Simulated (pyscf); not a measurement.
`[NH2][B]([Cl])[Cl]` + `[FH]` → `[NH3]` + `[F][B]([Cl])[Cl]` (four-centre exchange; singlet surface; B–N, F–H broken, H–N, B–F formed). Structures and frequencies: ωB97X-D3(BJ)/def2-SVP in PySCF. MP2 and CC: frozen core, UHF for open shells. ΔMP2 is the change of the MP2 total energy from the triple- to the quadruple-zeta basis. Energies in eV from the separated reactants.

```
level                             barrier  reaction energy
--------------------------------  -------  ---------------
ωB97X-D3(BJ)/def2-TZVP               0.55            -0.11
PBE/def2-TZVP                         ___            -0.15
B3LYP-D3(BJ)/def2-TZVP               0.60            -0.13
PBE0-D3(BJ)/def2-TZVP                0.49            -0.08
ωB97M-D3(BJ)/def2-TZVP               0.54            -0.12
HF/def2-TZVP                         1.22            -0.21
CCSD(T)/def2-TZVPP + ΔMP2(QZVPP)      ___              ___
```

Question: Fill in the missing entries.

Answer: 
- PBE/def2-TZVP, barrier: 0.42
- CCSD(T)/def2-TZVPP + ΔMP2(QZVPP), barrier: 0.68
- CCSD(T)/def2-TZVPP + ΔMP2(QZVPP), reaction energy: -0.07

Of the functionals in the table, B3LYP-D3(BJ) is closest to CCSD(T)/def2-TZVPP + ΔMP2(QZVPP) in the barrier (0.08 eV apart) and PBE least close (0.26 eV); that level has limits of its own. On the product side the descent ends in an adduct with a B–N contact, 1.08 eV under the separated species and 1.73 eV under the saddle at ωB97X-D3(BJ)/def2-TZVP. What is counted as broken (B–N) persists as a longer contact in the product adduct; parting that adduct is a step of its own. One saddle was located; it need not be the lowest between these sides. The CCSD(T) − MP2 part came from the unnamed code, without density fitting, on the same reference.
